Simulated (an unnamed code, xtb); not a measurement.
One start, two levels: [AlCl3]+ (intended: bonds Al1–Cl2, Al1–Cl3, Al1–Cl4), positions of Al1 and Cl4 exchanged.

```xyz
4

Al     0.9932     1.6376    -0.6767
Cl     1.0355    -1.5742     0.7587
Cl    -2.0286    -0.0633    -0.0819
Cl     0.0000     0.0000     0.0000
```
Charge +1, spin multiplicity 2.

With GFN2-xTB (xtb) the first stationary point (minimum) lies 708.6 kJ/mol below the start; the intended bonds are there; point group D3h.

### Question
What does B3LYP (VWN5)/def2-TZVP, unrestricted (unnamed code) give from the same start?

### Answer
A different structure: the first stationary point (saddle of order 2, 104i, 98i cm⁻¹ (smaller imaginary values count as noise); C2v, probably held by the symmetry of the start) lies 226.3 kJ/mol below the start; after following the imaginary mode down by a further 160.2 kJ/mol, it ends as a complex of AlCl + Cl2 (closest contact Cl3···Cl4 3.3 Å, total charge +1); point group Cs.
Bonds (Å): Al1–Cl3 2.081, Cl2–Cl4 1.988; closest contact between the pieces: Cl3···Cl4 3.27.
GFN2-xTB: This xTB method has no spin polarisation; the multiplicity only sets the occupations.
B3LYP (VWN5): Another start of this set ends 297.8 kJ/mol lower at this level (the intended structure, bonds Al1–Cl2, Al1–Cl3, Al1–Cl4; C2v).
B3LYP (VWN5): <S²> = 0.75.
B3LYP (VWN5): Which piece holds the charge and spin is not read from the run.
B3LYP (VWN5): At the end point: Distances between the pieces and their soft modes are only loosely converged. Bonds are judged by distance (1.2 times the sum of covalent radii, 1.32 for bridging hydrogen, 1.5 where pieces are held stiffly; atoms across a flat four-ring of two O, N, S or halogen bridges, and doubly bridged s-block atoms, are not joined).
